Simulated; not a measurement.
# CHClFN (SMILES [H]/N=C(/F)Cl) at B3LYP/def2-SVPD

What is the vertical electron affinity of CHClFN at B3LYP/def2-SVPD? 

The results are computed with an electronic-structure code.

84 further runs of the same task are left out: 84 set aside as unsound or not needed. Runs told in other sessions of the task aren't counted.

### 1 The structure to begin with

CHClFN has 5 atoms, charge 0, and is taken as a singlet. As SMILES, `[H]/N=C(/F)Cl`. The shape is that of a PBE0-D4/def2-TZVP optimisation.

Bond lengths: N1–C2 1.237 Å, C2–F3 1.314 Å, C2–Cl4 1.729 Å, N1–H5 1.013 Å. Angles: N1–C2–F3 121.4°, N1–C2–Cl4 128.7°, F3–C2–Cl4 110.0°, C2–N1–H5 112.7°.

### 2 A single-point energy at B3LYP/def2-SVPD

run.yaml

```yaml
crystal:
  periodic: [false, false, false]
  atoms:
    - {symbol: "N", position_ang: [0.321100, 0.940500, 0.274400]}
    - {symbol: C, position_ang: [0.137900, -0.274600, 0.128500]}
    - {symbol: F, position_ang: [0.810300, -1.157400, 0.832100]}
    - {symbol: Cl, position_ang: [-0.953500, -1.081700, -0.943200]}
    - {symbol: H, position_ang: [-0.266000, 1.499600, -0.333300]}
basis:
  gaussian:
    orbitals: def2-SVPD
hamiltonian:
  xc: {name: B3LYP}
accuracy: high
output: {orbitals: {seedname: orbitals}}
```

On the command line:

```bash
dft run run.yaml --threads 1 --pin off --max-ram 2610MiB --events-out events.jsonl --progress --plain --runs-dir runs
```

Standard output:

```text
Warning: RAYON_NUM_THREADS=1 ignored (pool sized by the plan → 1); use --threads N
Functional definition: B3LYP
  name "B3LYP"
  parameter a0 = 0.2
  parameter ax = 0.72
  parameter ac = 0.81
  exchange = (1 - a0 - ax)*slater_x + ax*b88_x + a0*exact_x
  correlation = (1 - ac)*vwn_rpa_c + ac*lyp_c
1950 factors; integrals over basis functions are off by at most 3.7e-9 eV
mean field evaluation 1: about -17769.7095 eV, gradient 5.3e1 eV
mean field evaluation 2: about -17751.9490 eV, gradient 1.0e2 eV
mean field evaluation 4: about -17774.9737 eV, gradient 6.4e0 eV
mean field evaluation 8: about -17775.1795 eV, gradient 8.0e-1 eV
mean field evaluation 16: about -17775.1809 eV, gradient 4.4e-5 eV
mean field -17775.18088269 eV, -653.2258489887 hartree, gradient 1.8e-8 eV, S^2 0.000000; 0 other end points of the search recorded, 0 dependent functions left out
reference -17775.18091629 eV, -653.2258502232 hartree; 20, 20 occupied and 78, 78 virtual orbitals, 1950 factors
Total energy: -17775.18091629 eV, -653.2258502232 hartree
```

Run time: 7.8 s. Hardware: 1 thread of Arm Neoverse V1, shared host; peak memory 0.3 GiB.

### 3 The doublet anion

run.yaml, as its differences from that of step 2:

```diff
@@ -11,2 +11,6 @@
     orbitals: def2-SVPD
+total_charge: -1
+magnetization:
+  spin_polarized: true
+  initial_magnetization: 1
 hamiltonian:
```

On the command line:

```bash
dft run run.yaml --threads 1 --pin off --max-ram 2610MiB --events-out events.jsonl --progress --plain --runs-dir runs
```

Standard output, cut to the lines that bear on the results:

```text
Warning: RAYON_NUM_THREADS=1 ignored (pool sized by the plan → 1); use --threads N
[... 7 set-up lines as earlier in the session ...]
1951 factors; integrals over basis functions are off by at most 3.7e-9 eV
mean field evaluation 1: about -17767.4529 eV, gradient 3.7e1 eV
mean field evaluation 2: about -17739.5091 eV, gradient 9.0e1 eV
mean field evaluation 4: about -17773.2020 eV, gradient 6.9e0 eV
mean field evaluation 8: about -17773.6622 eV, gradient 4.0e-1 eV
mean field evaluation 16: about -17773.6688 eV, gradient 3.3e-2 eV
mean field evaluation 32: about -17773.7559 eV, gradient 1.0e-7 eV
mean field evaluation 64: about -17773.7539 eV, gradient 2.1e-1 eV
mean field -17773.75592564 eV, -653.1734827827 hartree, gradient 6.2e-8 eV, S^2 0.752921; 6 other end points of the search recorded, 0 dependent functions left out
reference -17773.75595707 eV, -653.1734839380 hartree; 21, 20 occupied and 77, 78 virtual orbitals, 1951 factors
Total energy: -17773.75595707 eV, -653.1734839380 hartree
```

Wall time 56 s (1 thread of Arm Neoverse V1, shared host); peak memory 0.44 GiB.

### 4 Summary of results

At B3LYP/def2-SVPD:

| quantity | value |
| --- | --- |
| singlet CHClFN: total energy | -653.22585 Eh |
| singlet CHClFN: HOMO energy | -8.87 eV |
| singlet CHClFN: LUMO energy | -0.93 eV |
| singlet CHClFN: HOMO–LUMO gap | 7.94 eV |
| doublet anion: total energy | -653.17348 Eh |
| doublet anion: HOMO energy (highest over α and β) | 3.31 eV |
| doublet anion: LUMO energy (lowest over α and β) | 4.33 eV |
| doublet anion: ⟨S²⟩ | 0.753 |
| vertical electron affinity (to the doublet anion) | -1.425 eV |

**Reading.** The anion lies 1.42 eV (137 kJ/mol) above the neutral: the electron isn't bound at this level, and such a value depends on the basis. The HOMO (doublet anion) lies at positive energy, 3.31 eV, from the functional's self-interaction, a short basis or an electron that isn't bound; only total energies against the neutral tell.
